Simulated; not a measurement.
Reaction: CH4 (methane, SMILES C) → CH3 (SMILES [CH3], doublet) + H (doublet) (the C-H bond breaks)
Each species at its own B3LYP-D3(BJ)/def2-TZVP minimum.

Total energies in hartree. Radicals and triplets start from unrestricted determinants; spin-orbit coupling is neglected. Cores are frozen in correlated methods. No relativity. For partners of very few electrons the exact lower level stands in for a higher one.

| species | HF/cc-pVTZ | CCSD(T)/cc-pVTZ | HF/cc-pVQZ | CCSD(T)/cc-pVQZ | CCSDT(Q)/cc-pVQZ |
|---|---|---|---|---|---|
| 1: CH4 (methane, SMILES C) | -40.21333 | -40.43810 | -40.21615 | -40.45088 | -40.45140 |
| 2: CH3 (SMILES [CH3], doublet) | -39.57748 | -39.76098 | -39.58026 | -39.77245 | -39.77302 |
| 3: H (doublet) | -0.49981 | -0.49981 | -0.49995 | -0.49995 | -0.49995 |

Q: Work out the bond dissociation energy (enthalpy at 298 K, B3LYP-D3(BJ) rigid-rotor harmonic-oscillator terms) in kcal/mol: take Hartree-Fock from cc-pVQZ, extrapolate the CCSD(T) correlation energy as X^-3 (X = 3, 4), and add CCSDT(Q) - CCSD(T) in cc-pVQZ. The further terms named in the bracket sum to -0.01233 hartree. 1 hartree = 627.51 kcal/mol.

A: 
Species 1: correlation (64·(-0.23473) - 27·(-0.22477))/37 = -0.24200; step -0.00052; E1 = -40.21615 + (-0.24200) + (-0.00052) = -40.45867
Species 2: correlation (64·(-0.19219) - 27·(-0.18350))/37 = -0.19853; step -0.00057; E2 = -39.58026 + (-0.19853) + (-0.00057) = -39.77936
Species 3: correlation (64·(0.00000) - 27·(0.00000))/37 = 0.00000; step +0.00000; E3 = -0.49995 + (0.00000) + (+0.00000) = -0.49995
-1·E1 +1·E2 +1·E3 -0.01233 = 0.16703 hartree = 104.8 kcal/mol. From measured enthalpies of formation at 298 K: 104.9 kcal/mol (Active Thermochemical Tables 1.112 (ions: stationary electron), as tabulated in the package chemicals). The calculations leave out spin-orbit terms. The composite differs from it by -0.1 kcal/mol; core, relativistic and spin-orbit terms are not in it.
